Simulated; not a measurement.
System: chalcopyrite AgGaSe2. Method: r²SCAN (plane waves, PAW).

Run with plane-wave cutoff 560 eV, 8×8×8 k mesh, Fermi–Dirac smearing 0.01 eV, no spin polarisation, scalar-relativistic PAW data made under PBE.

Shape and atoms are relaxed at each volume.

Pressure at four volumes; x = ln(V/24.875 Å³). One pressure is withheld.

| V (Å³/atom) | x | P (GPa) |
|---|---|---|
| 23.880 | -0.0408 | 2.58 |
| 24.875 | 0.0000 | 0.00 |
| 25.372 | 0.0198 | -1.09 |
| 25.869 | 0.0392 | ? |

Problem. Pass a parabola P(x) through the three rows shown, estimate the bulk modulus and its pressure derivative near zero pressure, and predict the withheld pressure.

Solution. Slopes between the rows: (0.00 − (2.58))/(0.0000 − (-0.0408)) = -63.24 and (-1.09 − (0.00))/(0.0198 − (0.0000)) = -55.05 GPa. Their difference over the span 0.0606 is c = 8.19/0.0606 = 135.1 GPa, so P(x) = 2.58 + (-63.24)(x − (-0.0408)) + 135.1 (x − (-0.0408))(x − (0.0000)). At the middle row B = −dP/dx = −[-63.24 + 135.1 × 0.0408] = 57.7 GPa, and B′ = dB/dP = 2c/B = 4.7. At x = 0.0392 the parabola gives -2.06 GPa; the run gives -2.05 GPa. The Birch–Murnaghan fit to the energies at all volumes has B0 = 57.4 GPa and B′ = 4.7.
